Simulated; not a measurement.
## Nudged elastic band run: BH₄NO

Input:

```yaml
crystal:
  periodic: [false, false, false]
  atoms:
    - { symbol: "N", position_ang: [-0.955147, 0.172763, -0.445887] }
    - { symbol: B, position_ang: [0.297787, 0.153831, 0.197706] }
    - { symbol: O, position_ang: [1.033211, -1.013946, 0.190336] }
    - { symbol: H, position_ang: [-1.344113, -0.6447, -0.917114] }
    - { symbol: H, position_ang: [-1.546525, 0.999484, -0.479004] }
    - { symbol: H, position_ang: [0.701936, 1.170211, 0.745991] }
    - { symbol: H, position_ang: [1.874151, -0.905643, 0.662271] }
basis:
  gaussian: { orbitals: def2-SVP }
hamiltonian:
  xc: pbe
neb:
  order_check: false
  images: 7
  f_tol: 0.05
  max_iterations: 60
  spring: 50.0
  final_atoms:
    - { symbol: "N", position_ang: [-0.95492048, 0.1726719, -0.44645112] }
    - { symbol: B, position_ang: [0.29777611, 0.15373637, 0.19811924] }
    - { symbol: O, position_ang: [1.03359609, -1.01396643, 0.18921941] }
    - { symbol: H, position_ang: [-1.54729393, 0.99881435, -0.47646841] }
    - { symbol: H, position_ang: [-1.34363737, -0.64377497, -0.91975955] }
    - { symbol: H, position_ang: [0.70175279, 1.16927156, 0.74816162] }
    - { symbol: H, position_ang: [1.8740268, -0.90475279, 0.66147781] }
  initial_path:
    images:
      - { positions_ang: [[-0.955147, 0.172763, -0.445887], [0.297787, 0.153831, 0.197706], [1.033211, -1.013946, 0.190336], [-1.344113, -0.6447, -0.917114], [-1.546525, 0.999484, -0.479004], [0.701936, 1.170211, 0.745991], [1.874151, -0.905643, 0.662271]] }
      - { positions_ang: [[-0.9554704, 0.09050631, -0.45680161], [0.2612626, 0.12265901, 0.26587089], [1.07009576, -1.004316, 0.26501484], [-1.44407794, -0.40325112, -0.72304105], [-1.33087764, 0.8439913, -0.71219522], [0.57808127, 1.12244397, 0.85894044], [1.88228634, -0.84003347, 0.45651072]] }
      - { positions_ang: [[-0.9557938, 0.00824961, -0.46771622], [0.22473821, 0.09148702, 0.33403579], [1.10698052, -0.99468599, 0.33969367], [-1.54404288, -0.16180225, -0.52896811], [-1.11523027, 0.68849859, -0.94538644], [0.45422655, 1.07467695, 0.97188988], [1.89042168, -0.77442393, 0.25075043]] }
      - { positions_ang: [[-0.9561172, -0.07400708, -0.47863082], [0.18821381, 0.06031503, 0.40220068], [1.14386528, -0.98505599, 0.41437251], [-1.64400782, 0.07964663, -0.33489516], [-0.89958291, 0.53300589, -1.17857767], [0.33037182, 1.02690992, 1.08483931], [1.89855701, -0.7088144, 0.04499015]] }
      - { positions_ang: [[-0.95644061, -0.15626378, -0.48954543], [0.15168942, 0.02914304, 0.47036558], [1.18075004, -0.97542599, 0.48905134], [-1.74397276, 0.32109551, -0.14082221], [-0.68393554, 0.37751319, -1.41176889], [0.2065171, 0.97914289, 1.19778875], [1.90669235, -0.64320486, -0.16077013]] }
      - { positions_ang: [[-0.95606057, -0.07402986, -0.47877186], [0.18821109, 0.06029137, 0.40230399], [1.14396155, -0.9850611, 0.41409336], [-1.69480305, 0.49052522, -0.22473376], [-0.848861, 0.12219115, -1.28876655], [0.33032602, 1.02667506, 1.08538197], [1.89852596, -0.70859184, 0.04479185]] }
      - { positions_ang: [[-0.95568054, 0.00820406, -0.46799828], [0.22473276, 0.09143971, 0.33424241], [1.10717307, -0.99469621, 0.33913538], [-1.64563334, 0.65995493, -0.30864531], [-1.01378646, -0.13313089, -1.16576422], [0.45413494, 1.07420722, 0.97297519], [1.89035957, -0.77397883, 0.25035384]] }
      - { positions_ang: [[-0.95530051, 0.09043798, -0.4572247], [0.26125444, 0.12258804, 0.26618082], [1.07038458, -1.00433132, 0.26417739], [-1.59646364, 0.82938464, -0.39255686], [-1.17871191, -0.38845293, -1.04276189], [0.57794386, 1.12173939, 0.8605684], [1.88219318, -0.83936581, 0.45591583]] }
      - { positions_ang: [[-0.95492048, 0.1726719, -0.44645112], [0.29777611, 0.15373637, 0.19811924], [1.03359609, -1.01396643, 0.18921941], [-1.54729393, 0.99881435, -0.47646841], [-1.34363737, -0.64377497, -0.91975955], [0.70175279, 1.16927156, 0.74816162], [1.8740268, -0.90475279, 0.66147781]] }
```

Command:

```bash
$ dft run input.yaml --threads 1 --pin off --max-ram 2048MiB --backend cpu --events-out ev --progress --plain --runs-dir out
```

Output, in part (warnings, iteration lines, the closing report on the highest movable image, with atoms numbered from 0):

```
NEB end point (image 0): max|allowed force component| = 9.926e-3 eV/Å (the criterion of neb.relax_end_points is 1.000e-2)
NEB end point (image 8): max|allowed force component| = 8.253e-3 eV/Å (the criterion of neb.relax_end_points is 1.000e-2)
NEB iter   1: max|band force component| = 7.589e1 eV/Å  barrier→ = 13.5385 eV  barrier← = 13.5385 eV  Δτ_max = 0.2000 Å  (220 SCF iters)
NEB iter   2: max|band force component| = 2.472e1 eV/Å  barrier→ = 3.9759 eV  barrier← = 3.9759 eV  Δτ_max = 0.1993 Å  (223 SCF iters)
NEB iter   3: max|band force component| = 1.198e1 eV/Å  barrier→ = 1.9478 eV  barrier← = 1.9478 eV  Δτ_max = 0.1974 Å  (215 SCF iters)
NEB iter   4: max|band force component| = 4.055e0 eV/Å  barrier→ = 1.1497 eV  barrier← = 1.1497 eV  Δτ_max = 0.1887 Å  (217 SCF iters)
NEB iter   5: max|band force component| = 2.513e0 eV/Å  barrier→ = 0.9300 eV  barrier← = 0.9300 eV  Δτ_max = 0.1403 Å  (201 SCF iters)
NEB iter   6: max|band force component| = 1.766e0 eV/Å  barrier→ = 0.8699 eV  barrier← = 0.8699 eV  Δτ_max = 0.0870 Å  (184 SCF iters)
NEB iter   7: max|band force component| = 5.940e-1 eV/Å  barrier→ = 0.8448 eV  barrier← = 0.8448 eV  Δτ_max = 0.0468 Å  (188 SCF iters)
NEB iter   8: max|band force component| = 2.605e-1 eV/Å  barrier→ = 0.8373 eV  barrier← = 0.8373 eV  CI = image 4  Δτ_max = 0.0141 Å  (187 SCF iters)
NEB iter   9: max|band force component| = 1.035e-1 eV/Å  barrier→ = 0.8363 eV  barrier← = 0.8363 eV  CI = image 4  Δτ_max = 0.0075 Å  (195 SCF iters)
NEB iter  10: max|band force component| = 4.263e-2 eV/Å  barrier→ = 0.8363 eV  barrier← = 0.8363 eV  CI = image 4  Δτ_max = 0.0000 Å  (363 SCF iters)
Total energy: -4271.67478968 eV, -156.9811530756 hartree
Atom 0 at    -0.964512    -0.089789    -0.626492 Å, force    -0.004944    -0.003647    -0.004125 eV/Å
Atom 1 at     0.257567     0.050909     0.170855 Å, force    -0.015131    -0.021072     0.042683 eV/Å
Atom 2 at     1.168463    -0.960999     0.102624 Å, force    -0.004218     0.008993    -0.027770 eV/Å
Atom 3 at    -1.788290    -0.022648    -0.010837 Å, force    -0.005376    -0.001044    -0.000249 eV/Å
Atom 4 at    -1.069250     0.721055    -1.253291 Å, force     0.001610     0.011570    -0.010255 eV/Å
Atom 5 at     0.515451     1.008826     0.906161 Å, force     0.011687     0.002865    -0.018380 eV/Å
Atom 6 at     1.941871    -0.775354     0.665280 Å, force     0.016372     0.002336     0.018097 eV/Å
Dipole moment:     0.078102     0.296784     0.221985 e Å
```

It converged. Another band between the same ends (7 images) ends at a top of the same energy, where a vibrational analysis finds 1 clearly imaginary mode.

Final band (atoms are numbered from 1 in the order of the input):

```json
{"image": "0", "path coordinate (Å)": "0.00", "energy (eV)": "0.00", "dihedral H5–N1–B2–O3 (°)": "-180"}
{"image": "1", "path coordinate (Å)": "0.40", "energy (eV)": "0.14", "dihedral H5–N1–B2–O3 (°)": "-166"}
{"image": "2", "path coordinate (Å)": "0.81", "energy (eV)": "0.46", "dihedral H5–N1–B2–O3 (°)": "-157"}
{"image": "3", "path coordinate (Å)": "1.21", "energy (eV)": "0.74", "dihedral H5–N1–B2–O3 (°)": "-143"}
{"image": "4", "path coordinate (Å)": "1.61", "energy (eV)": "0.84", "dihedral H5–N1–B2–O3 (°)": "-124"}
{"image": "5", "path coordinate (Å)": "2.01", "energy (eV)": "0.74", "dihedral H5–N1–B2–O3 (°)": "-98"}
{"image": "6", "path coordinate (Å)": "2.42", "energy (eV)": "0.46", "dihedral H5–N1–B2–O3 (°)": "-68"}
{"image": "7", "path coordinate (Å)": "2.82", "energy (eV)": "0.14", "dihedral H5–N1–B2–O3 (°)": "-31"}
{"image": "8", "path coordinate (Å)": "3.22", "energy (eV)": "0.00", "dihedral H5–N1–B2–O3 (°)": "0"}
```

Run time: 110 s on 1 thread of Intel(R) Xeon(R) Platinum 8488C (Sapphire Rapids), on a shared host, peak memory 0.11 GiB.
